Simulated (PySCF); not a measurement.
CH₅N, charge -1, doublet, at the geometry of the source list (a state made from the parent by changing its charge; the spin is typed, not shown lowest) (in this run its highest filled SCF level lies above zero, so its values depend strongly on the basis, on diffuse functions most of all); PBE0/6-31G, IEF-PCM(water) run with PySCF.

A correct input:

Here is a job for PySCF.
```python
from pyscf import gto, scf, dft, solvent

mol = gto.M(
    atom='''
C    -0.562700    0.100500   -0.019300
N     0.846500   -0.098400   -0.294000
H    -1.136900   -0.602700   -0.622000
H    -0.835900    1.111100   -0.318200
H    -0.850600   -0.037300    1.035000
H     1.133900   -1.033100   -0.019200
H     1.405700    0.560000    0.237700
''',
    basis='6-31g',
    charge=-1,
    spin=1,
    verbose=4,
)

mf = dft.UKS(mol)
mf.xc = 'pbe0'
mf = mf.PCM()
mf.with_solvent.method = 'IEF-PCM'
mf.with_solvent.eps = 78.3553
mf.kernel()
```

It converges to -95.64235 Eh.

Edit:
```diff
 mf.with_solvent.method = 'IEF-PCM'
-mf.with_solvent.eps = 78.3553
+mf.with_solvent.eps = 1.78
 mf.kernel()
```

Q: Predict the outcome of the edited job.

A: The optical dielectric constant of water was typed for the static one. The run ends without an error, but with the wrong result: -95.57931 Eh against -95.64235 Eh for the correct input (39.56 kcal/mol).

Edit:
```diff
 mf.with_solvent.method = 'IEF-PCM'
-mf.with_solvent.eps = 78.3553
+mf.with_solvent.eps = 'water'
 mf.kernel()
```

Q: What does the program do after this edit?

A: Eps was given the solvent's name. The program stops before any SCF cycle: `TypeError: unsupported operand type(s) for -: 'str' and 'float'`.
